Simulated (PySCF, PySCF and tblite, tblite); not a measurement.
# C5H10O: conformers and averaged spectra

Which conformers does C5H10O (`OC1CCCC1`) populate, and what do their averaged NMR parameters look like?

Programs: PySCF 2.14.0 with density-fitted response routines of our own, and tblite 0.8.0. All values are computed, except where a source is named. Atoms count from 0 throughout.

## Step 1: The starting structure

16 atoms, charge 0, multiplicity 1; geometry from: MMFF94s geometry.

Bonds of the start (Å): C1–C2 1.54, C1–C5 1.53, C1–H7 1.10, C2–C3 1.52, C2–H8 1.10, C2–H9 1.09, C3–C4 1.52, C3–H10 1.09, C3–H11 1.11, C4–C5 1.52, C4–H12 1.10, C4–H13 1.09, C5–H14 1.10, C5–H15 1.09, O0–C1 1.41, O0–H6 0.97.

## Step 2: GFN2-xTB relaxation, conformer 1

What the job is given:

```
{"job": {"xc": "GFN2-xTB", "basis": "xTB", "kind": "relax"}, "charge": 0, "multiplicity": 1}
O     -1.794200     1.146000    -0.375200
C     -0.837700     0.672000     0.541100
C      0.572500     1.139600     0.141000
C      1.346400    -0.109300    -0.234600
C      0.286800    -1.169900    -0.504100
C     -0.794900    -0.858300     0.514300
H     -1.568300     0.822800    -1.262500
H     -1.107800     1.043700     1.545000
H      0.525700     1.828300    -0.712700
H      1.058700     1.663100     0.966000
H      2.011600     0.041100    -1.079700
H      1.958500    -0.431900     0.628400
H     -0.109800    -1.046400    -1.517800
H      0.679900    -2.186800    -0.415200
H     -0.484100    -1.235900     1.497100
H     -1.750900    -1.309000     0.257300
```

On the command line:

```bash
$ OMP_NUM_THREADS=1 python ens_run.py task.json out
```

This one command runs the whole study; its stages follow in the order run.

Output:

```text
step      E/eV     max force
  0    -540.86463    0.924
  1    -540.88892    0.406
  2    -540.89826    0.315
  3    -540.90836    0.178
  4    -540.91120    0.138
  5    -540.91369    0.139
  6    -540.91513    0.113
  7    -540.91615    0.072
  8    -540.91666    0.065
  9    -540.91696    0.043
 10    -540.91719    0.044
 11    -540.91742    0.043
 12    -540.91762    0.036
 13    -540.91762    0.036
 14    -540.91770    0.026
 15    -540.91785    0.022
 16    -540.91789    0.026
 17    -540.91799    0.025
 18    -540.91804    0.020
 19    -540.91811    0.021
 20    -540.91817    0.019
 21    -540.91822    0.016
 22    -540.91825    0.011
 23    -540.91827    0.011
 24    -540.91829    0.011
 25    -540.91831    0.009
 26    -540.91833    0.008
 27    -540.91834    0.007
 28    -540.91835    0.007
 29    -540.91836    0.008
 30    -540.91837    0.009
 31    -540.91839    0.013
 32    -540.91842    0.017
 33    -540.91846    0.021
 34    -540.91852    0.020
 35    -540.91858    0.019
 36    -540.91864    0.021
 37    -540.91871    0.022
 38    -540.91879    0.025
 39    -540.91886    0.020
 40    -540.91892    0.023
 41    -540.91897    0.026
 42    -540.91903    0.022
 43    -540.91909    0.020
 44    -540.91914    0.021
 45    -540.91919    0.022
 46    -540.91925    0.022
 47    -540.91933    0.026
 48    -540.91942    0.024
 49    -540.91950    0.019
 50    -540.91956    0.025
 51    -540.91963    0.025
 52    -540.91971    0.023
 53    -540.91979    0.019
 54    -540.91986    0.020
 55    -540.91994    0.023
 56    -540.92003    0.029
 57    -540.92012    0.029
 58    -540.92019    0.020
 59    -540.92024    0.020
 60    -540.92029    0.018
 61    -540.92034    0.014
 62    -540.92036    0.011
 63    -540.92038    0.010
 64    -540.92039    0.009
 65    -540.92040    0.007
 66    -540.92041    0.007
 67    -540.92042    0.009
 68    -540.92043    0.008
 69    -540.92044    0.009
 70    -540.92045    0.009
 71    -540.92047    0.015
 72    -540.92050    0.020
 73    -540.92054    0.017
 74    -540.92057    0.009
 75    -540.92059    0.009
 76    -540.92060    0.009
 77    -540.92062    0.011
 78    -540.92063    0.008
 79    -540.92064    0.006
 80    -540.92065    0.005
 81    -540.92065    0.006
 82    -540.92066    0.005
 83    -540.92066    0.002
```

Gain 0.056 eV; displacement 0.13 Å root mean square.

GFN2-xTB relaxation, conformer 2:

What the job is given:

```
{"job": {"xc": "GFN2-xTB", "basis": "xTB", "kind": "relax"}, "charge": 0, "multiplicity": 1}
O      1.550100    -0.719000     1.013100
C      0.955400    -0.553700    -0.284100
C      0.646800     0.901900    -0.530900
C     -0.648900     1.158800     0.243100
C     -1.335100    -0.211000     0.387100
C     -0.413800    -1.221000    -0.298600
H      2.381600    -0.222100     1.012700
H      1.645800    -0.978400    -1.014600
H      1.437800     1.581400    -0.211000
H      0.446000     1.064800    -1.598000
H     -0.419000     1.542300     1.246800
H     -1.291400     1.882500    -0.246800
H     -1.474000    -0.458300     1.448300
H     -2.321200    -0.210200    -0.087400
H     -0.737900    -1.368100    -1.329000
H     -0.429700    -2.181100     0.237800
```

Output:

```text
step      E/eV     max force
  0    -540.75635    1.080
  1    -540.78871    0.230
  2    -540.79431    0.188
  3    -540.79945    0.192
  4    -540.80283    0.149
  5    -540.80554    0.109
  6    -540.80729    0.082
  7    -540.80847    0.069
  8    -540.80929    0.067
  9    -540.80985    0.058
 10    -540.81022    0.050
 11    -540.81053    0.050
 12    -540.81087    0.045
 13    -540.81123    0.051
 14    -540.81148    0.036
 15    -540.81148    0.036
 16    -540.81156    0.021
 17    -540.81165    0.015
 18    -540.81168    0.015
 19    -540.81173    0.014
 20    -540.81176    0.013
 21    -540.81179    0.012
 22    -540.81181    0.011
 23    -540.81184    0.014
 24    -540.81187    0.016
 25    -540.81190    0.011
 26    -540.81192    0.013
 27    -540.81195    0.011
 28    -540.81197    0.013
 29    -540.81200    0.011
 30    -540.81202    0.011
 31    -540.81203    0.008
 32    -540.81205    0.009
 33    -540.81206    0.010
 34    -540.81208    0.009
 35    -540.81209    0.009
 36    -540.81210    0.008
 37    -540.81211    0.009
 38    -540.81212    0.009
 39    -540.81213    0.010
 40    -540.81214    0.008
 41    -540.81215    0.009
 42    -540.81217    0.008
 43    -540.81218    0.008
 44    -540.81219    0.008
 45    -540.81220    0.009
 46    -540.81221    0.012
 47    -540.81223    0.011
 48    -540.81224    0.009
 49    -540.81226    0.011
 50    -540.81227    0.012
 51    -540.81231    0.018
 52    -540.81236    0.022
 53    -540.81244    0.024
 54    -540.81253    0.025
 55    -540.81263    0.027
 56    -540.81275    0.029
 57    -540.81291    0.036
 58    -540.81312    0.045
 59    -540.81333    0.046
 60    -540.81350    0.038
 61    -540.81363    0.027
 62    -540.81368    0.028
 63    -540.81376    0.019
 64    -540.81380    0.017
 65    -540.81388    0.022
 66    -540.81395    0.030
 67    -540.81417    0.046
 68    -540.81457    0.064
 69    -540.81512    0.077
 70    -540.81580    0.088
 71    -540.81655    0.101
 72    -540.81711    0.207
 73    -540.81877    0.118
 74    -540.82070    0.101
 75    -540.82440    0.152
 76    -540.82631    0.099
 77    -540.82926    0.133
 78    -540.83281    0.234
 79    -540.83565    0.151
 80    -540.83833    0.107
 81    -540.84019    0.261
 82    -540.84296    0.124
 83    -540.84537    0.114
 84    -540.85090    0.123
 85    -540.85260    0.194
 86    -540.85460    0.112
 87    -540.85567    0.134
 88    -540.85699    0.159
 89    -540.85832    0.104
 90    -540.85984    0.065
 91    -540.86044    0.052
 92    -540.86067    0.047
 93    -540.86085    0.038
 94    -540.86114    0.034
 95    -540.86138    0.035
 96    -540.86153    0.030
 97    -540.86169    0.028
 98    -540.86186    0.027
 99    -540.86203    0.027
100    -540.86213    0.021
101    -540.86220    0.017
102    -540.86225    0.014
103    -540.86229    0.012
104    -540.86232    0.010
105    -540.86234    0.008
106    -540.86235    0.007
107    -540.86236    0.005
108    -540.86236    0.004
```

Relaxing gained 0.106 eV and moved the atoms by 0.59 Å on average (rms).

## Step 3: GFN2-xTB relaxation, conformer 3

What the job is given:

```
{"job": {"xc": "GFN2-xTB", "basis": "xTB", "kind": "relax"}, "charge": 0, "multiplicity": 1}
O      2.340200     0.124300    -0.179400
C      0.967900     0.027300    -0.482600
C      0.228200     1.251000     0.064800
C     -1.237100     0.803500     0.235000
C     -1.226700    -0.742100     0.103400
C      0.248900    -1.136300     0.210200
H      2.780300    -0.682200    -0.469900
H      0.825700    -0.047900    -1.574200
H      0.681600     1.499500     1.031200
H      0.334200     2.118600    -0.590900
H     -1.629800     1.122100     1.218400
H     -1.883500     1.255300    -0.541600
H     -1.845500    -1.236300     0.874600
H     -1.618100    -1.043600    -0.888600
H      0.462400    -2.106700    -0.250500
H      0.568500    -1.165600     1.259500
```

Output:

```text
step      E/eV     max force
  0    -540.81314    0.535
  1    -540.82747    0.260
  2    -540.83416    0.196
  3    -540.83555    0.093
  4    -540.83615    0.047
  5    -540.83647    0.041
  6    -540.83674    0.035
  7    -540.83691    0.027
  8    -540.83701    0.020
  9    -540.83705    0.018
 10    -540.83709    0.017
 11    -540.83713    0.017
 12    -540.83717    0.019
 13    -540.83723    0.023
 14    -540.83731    0.031
 15    -540.83742    0.034
 16    -540.83754    0.025
 17    -540.83764    0.023
 18    -540.83771    0.020
 19    -540.83778    0.021
 20    -540.83785    0.020
 21    -540.83794    0.024
 22    -540.83801    0.018
 23    -540.83805    0.017
 24    -540.83809    0.020
 25    -540.83812    0.015
 26    -540.83815    0.014
 27    -540.83819    0.015
 28    -540.83823    0.018
 29    -540.83828    0.017
 30    -540.83832    0.015
 31    -540.83835    0.010
 32    -540.83836    0.010
 33    -540.83838    0.010
 34    -540.83841    0.015
 35    -540.83844    0.015
 36    -540.83848    0.018
 37    -540.83852    0.021
 38    -540.83856    0.016
 39    -540.83860    0.015
 40    -540.83865    0.017
 41    -540.83873    0.026
 42    -540.83883    0.038
 43    -540.83898    0.042
 44    -540.83915    0.035
 45    -540.83934    0.033
 46    -540.83953    0.039
 47    -540.83970    0.036
 48    -540.83986    0.038
 49    -540.84006    0.042
 50    -540.84030    0.058
 51    -540.84010    0.134
 52    -540.84070    0.043
 53    -540.84084    0.034
 54    -540.84118    0.042
 55    -540.84137    0.043
 56    -540.84221    0.113
 57    -540.84280    0.154
 58    -540.84371    0.102
 59    -540.84209    0.255
 60    -540.84536    0.105
 61    -540.84623    0.058
 62    -540.84696    0.204
 63    -540.84856    0.073
 64    -540.84952    0.072
 65    -540.85066    0.202
 66    -540.85215    0.057
 67    -540.85273    0.059
 68    -540.85350    0.081
 69    -540.85389    0.047
 70    -540.85420    0.037
 71    -540.85441    0.029
 72    -540.85454    0.034
 73    -540.85464    0.037
 74    -540.85476    0.034
 75    -540.85485    0.032
 76    -540.85495    0.025
 77    -540.85507    0.023
 78    -540.85526    0.034
 79    -540.85558    0.053
 80    -540.85607    0.070
 81    -540.85662    0.079
 82    -540.85712    0.076
 83    -540.85741    0.063
 84    -540.85791    0.059
 85    -540.85819    0.045
 86    -540.85860    0.035
 87    -540.85887    0.031
 88    -540.85907    0.032
 89    -540.85922    0.029
 90    -540.85933    0.024
 91    -540.85945    0.021
 92    -540.85949    0.018
 93    -540.85952    0.015
 94    -540.85955    0.011
 95    -540.85956    0.008
 96    -540.85957    0.008
 97    -540.85958    0.006
 98    -540.85959    0.005
 99    -540.85959    0.004
```

Gain 0.046 eV; displacement 0.55 Å root mean square.

## Step 4: DFT optimisation, start 1: PBE0-D3(BJ)/def2-SVP

What the job is given:

```
{"job": {"kind": "geom", "xc": "PBE0", "basis": "def2-SVP", "d3": "d3bj", "grid": 1, "maxiter": 40}, "charge": 0, "multiplicity": 1}
O     -1.862747     1.224534    -0.219447
C     -0.822602     0.666770     0.549295
C      0.575358     1.133719     0.078256
C      1.389675    -0.138020    -0.173279
C      0.335617    -1.186406    -0.520079
C     -0.786041    -0.872969     0.467199
H     -1.750555     0.938095    -1.133420
H     -1.037265     1.002131     1.566875
H      0.458340     1.702016    -0.846729
H      1.050595     1.786381     0.807878
H      2.128050    -0.005224    -0.962832
H      1.911615    -0.434197     0.737777
H     -0.008241    -1.048117    -1.547537
H      0.707070    -2.204913    -0.419805
H     -0.542849    -1.287297     1.445675
H     -1.753620    -1.267559     0.158762
```

Output:

```text
step      E/eV     max force
  0     -7381.55369   0.5972
  1     -7381.58946   0.2500
  2     -7381.59296   0.0706
  3     -7381.59276   0.2721
  4     -7381.59675   0.1238
  5     -7381.59817   0.0531
  6     -7381.59556   0.2623
  7     -7381.59914   0.0524
  8     -7381.59959   0.1112
  9     -7381.60007   0.0532
 10     -7381.60064   0.0185
```

It took 73 s on 1 thread of Arm Neoverse V1, shared host; peak memory 0.58 GiB.

Gain 0.047 eV; displacement 0.25 Å root mean square.

## Step 5: DFT optimisation, start 2: PBE0-D3(BJ)/def2-SVP

What the job is given:

```
{"job": {"kind": "geom", "xc": "PBE0", "basis": "def2-SVP", "d3": "d3bj", "grid": 1, "maxiter": 40}, "charge": 0, "multiplicity": 1}
O      1.881863    -0.815687     0.659503
C      0.933268    -0.522757    -0.346279
C      0.582530     0.976510    -0.417301
C     -0.683926     1.113423     0.423545
C     -1.458988    -0.151348     0.067736
C     -0.379241    -1.234784     0.031615
H      2.698753    -0.341499     0.471870
H      1.318387    -0.873735    -1.315970
H      1.400557     1.596448    -0.049316
H      0.375322     1.255548    -1.451446
H     -0.425856     1.103016     1.483066
H     -1.235699     2.026503     0.204310
H     -2.246366    -0.379140     0.784221
H     -1.912802    -0.039473    -0.918727
H     -0.620941    -2.038823    -0.660549
H     -0.234459    -1.665259     1.022313
```

Output:

```text
step      E/eV     max force
  0     -7381.57434   0.6317
  1     -7381.61274   0.2493
  2     -7381.61796   0.3231
  3     -7381.61179   0.4043
  4     -7381.62570   0.1159
  5     -7381.62928   0.1406
  6     -7381.63244   0.0871
  7     -7381.63401   0.0684
  8     -7381.63496   0.0829
  9     -7381.63539   0.1465
 10     -7381.63611   0.0438
 11     -7381.63624   0.0161
```

Run time: 81 s. Hardware: 1 thread of Arm Neoverse V1, shared host; peak memory 0.58 GiB.

Relaxing gained 0.062 eV and moved the atoms by 0.30 Å on average (rms).

## Step 6: DFT optimisation, start 3: PBE0-D3(BJ)/def2-SVP

What the job is given:

```
{"job": {"kind": "geom", "xc": "PBE0", "basis": "def2-SVP", "d3": "d3bj", "grid": 1, "maxiter": 40}, "charge": 0, "multiplicity": 1}
O      2.197639     0.191400     0.334676
C      1.025414     0.015283    -0.433473
C      0.491467     1.400107    -0.846370
C     -0.841362     1.569364    -0.115506
C     -1.367172     0.141325    -0.002830
C     -0.115641    -0.651532     0.362867
H      2.734674    -0.605404     0.273905
H      1.268057    -0.581844    -1.326243
H      1.218017     2.161841    -0.571195
H      0.342049     1.436028    -1.925014
H     -0.672204     1.977116     0.881704
H     -1.523943     2.229843    -0.647950
H     -2.156859     0.037599     0.739980
H     -1.752623    -0.191462    -0.968200
H     -0.210114    -1.714942     0.143676
H      0.095574    -0.531763     1.427557
```

Output:

```text
step      E/eV     max force
  0     -7381.53581   0.5748
  1     -7381.56641   1.0876
  2     -7381.53522   0.9039
  3     -7381.57662   0.0818
  4     -7381.58063   0.1254
  5     -7381.58144   0.6470
  6     -7381.58410   0.1388
  7     -7381.58534   0.0944
  8     -7381.58690   0.2778
  9     -7381.58754   0.0148
```

It took 67 s on 1 thread of Arm Neoverse V1, shared host; peak memory 0.58 GiB.

Gain 0.052 eV; displacement 0.08 Å root mean square.

## Step 7: Shieldings, conformer 1: WP04/pcSseg-1 in chloroform

What the job is given:

```
{"job": {"xc": "WP04", "basis": "pcSseg-1", "solvent": "chloroform", "kind": "nmr", "pop": true}, "charge": 0, "multiplicity": 1}
O     -1.766023     1.105786    -0.504459
C     -0.867507     0.681608     0.495136
C      0.584439     1.134451     0.216419
C      1.346096    -0.115673    -0.275988
C      0.264733    -1.176576    -0.508803
C     -0.771177    -0.845124     0.561922
H     -1.464759     0.744886    -1.345710
H     -1.259393     1.111239     1.428941
H      0.558019     1.941903    -0.531550
H      1.051244     1.560910     1.116799
H      1.959241     0.075916    -1.169792
H      2.036635    -0.469987     0.507002
H     -0.180492    -1.063971    -1.514571
H      0.645698    -2.207188    -0.454436
H     -0.390120    -1.152578     1.550663
H     -1.754234    -1.316655     0.417016
```

Output:

```text
coarse grid: 12720 points
cycle   1  E = -278.0963828020  dE =  5.427e-01  |g| = 9.972e-01  |ddm| = 3.498e+00
cycle   2  E = -277.8822753847  dE =  2.141e-01  |g| = 1.440e+00  |ddm| = 1.855e+00
cycle   3  E = -278.2877705349  dE = -4.055e-01  |g| = 1.252e-01  |ddm| = 1.290e+00
cycle   4  E = -278.2900151652  dE = -2.245e-03  |g| = 6.312e-02  |ddm| = 1.245e-01
cycle   5  E = -278.2909243070  dE = -9.091e-04  |g| = 1.081e-02  |ddm| = 5.541e-02
cycle   6  E = -278.2909485034  dE = -2.420e-05  |g| = 1.562e-03  |ddm| = 1.037e-02
cycle   7  E = -278.2909489117  dE = -4.083e-07  |g| = 7.146e-04  |ddm| = 1.548e-03
final grid: 120968 points
cycle   8  E = -278.3617498909  dE = -6.592e-05  |g| = 8.978e-03  |ddm| = 3.445e-02
cycle   9  E = -278.3617280954  dE =  2.180e-05  |g| = 1.342e-02  |ddm| = 1.672e-02
cycle  10  E = -278.3617691771  dE = -4.108e-05  |g| = 1.068e-03  |ddm| = 1.002e-02
cycle  11  E = -278.3617693588  dE = -1.817e-07  |g| = 3.746e-04  |ddm| = 9.261e-04
cycle  12  E = -278.3617693838  dE = -2.499e-08  |g| = 5.491e-05  |ddm| = 2.941e-04
cycle  13  E = -278.3617693844  dE = -5.758e-10  |g| = 1.122e-05  |ddm| = 5.420e-05
converged SCF energy = -278.3617693844

GIAO shielding tensors (ppm)
atom      isotropic    diamagn.    paramagn.     s11        s22        s33       span
  0 O      252.756     394.305    -141.549    221.843    241.916    294.510     72.666
  1 C       94.180     248.048    -153.868     70.346     93.822    118.372     48.026
  2 C      133.495     249.990    -116.495    108.835    131.005    160.645     51.809
  3 C      144.082     249.370    -105.288    119.089    153.175    159.983     40.895
  4 C      143.885     249.959    -106.073    119.756    149.703    162.197     42.441
  5 C      132.699     250.075    -117.376    113.331    135.149    149.617     36.286
  6 H       30.517      34.326      -3.809     21.930     30.815     38.805     16.875
  7 H       27.766      30.501      -2.735     24.331     26.861     32.104      7.773
  8 H       30.120      30.851      -0.731     26.263     28.730     35.366      9.103
  9 H       29.568      30.418      -0.849     25.307     28.001     35.398     10.090
 10 H       29.886      29.912      -0.026     25.797     27.469     36.394     10.597
 11 H       30.268      30.635      -0.366     25.587     28.324     36.895     11.308
 12 H       30.229      32.180      -1.951     26.745     28.207     35.734      8.988
 13 H       30.014      29.834       0.180     25.881     27.373     36.787     10.906
 14 H       30.262      31.569      -1.307     26.488     27.942     36.355      9.867
 15 H       29.986      30.469      -0.483     26.468     27.573     35.917      9.449
```

Run time: 15 s. Hardware: 1 thread of Arm Neoverse V1, shared host; peak memory 0.92 GiB.

Key values: HOMO -8.70 eV, LUMO -0.25 eV; dipole 2.11 D.

## Step 8: Single-point energy, conformer 1: PBE0/def2-TZVP in chloroform

The job, as its differences from that of step 7:

```diff
@@ -1,2 +1,2 @@
-{"job": {"xc": "WP04", "basis": "pcSseg-1", "solvent": "chloroform", "kind": "nmr", "pop": true}, "charge": 0, "multiplicity": 1}
+{"job": {"xc": "PBE0", "basis": "def2-TZVP", "solvent": "chloroform", "kind": "sp"}, "charge": 0, "multiplicity": 1}
 O     -1.766023     1.105786    -0.504459
```

Output:

```text
coarse grid: 12720 points
cycle   1  E = -271.4840746585  dE =  6.394e-01  |g| = 6.599e-01  |ddm| = 2.810e+00
cycle   2  E = -271.4174323821  dE =  6.664e-02  |g| = 9.080e-01  |ddm| = 1.722e+00
cycle   3  E = -271.5699538344  dE = -1.525e-01  |g| = 7.212e-02  |ddm| = 1.225e+00
cycle   4  E = -271.5706946659  dE = -7.408e-04  |g| = 3.759e-02  |ddm| = 8.339e-02
cycle   5  E = -271.5710043631  dE = -3.097e-04  |g| = 7.510e-03  |ddm| = 3.189e-02
cycle   6  E = -271.5710164359  dE = -1.207e-05  |g| = 1.229e-03  |ddm| = 8.728e-03
cycle   7  E = -271.5710167403  dE = -3.044e-07  |g| = 4.549e-04  |ddm| = 1.273e-03
final grid: 120968 points
cycle   8  E = -271.5594906692  dE = -8.066e-05  |g| = 9.292e-03  |ddm| = 8.909e-02
cycle   9  E = -271.5594738927  dE =  1.678e-05  |g| = 1.290e-02  |ddm| = 1.708e-02
cycle  10  E = -271.5595096914  dE = -3.580e-05  |g| = 9.435e-04  |ddm| = 9.431e-03
cycle  11  E = -271.5595098226  dE = -1.312e-07  |g| = 3.926e-04  |ddm| = 1.170e-03
cycle  12  E = -271.5595098524  dE = -2.974e-08  |g| = 6.730e-05  |ddm| = 4.844e-04
cycle  13  E = -271.5595098533  dE = -9.354e-10  |g| = 7.732e-06  |ddm| = 7.791e-05
converged SCF energy = -271.5595098533
```

It took 14 s on 1 thread of Arm Neoverse V1, shared host; peak memory 0.94 GiB.

Key values: HOMO -7.58 eV, LUMO 1.09 eV; dipole 2.07 D.

[end of part 1 of 4]
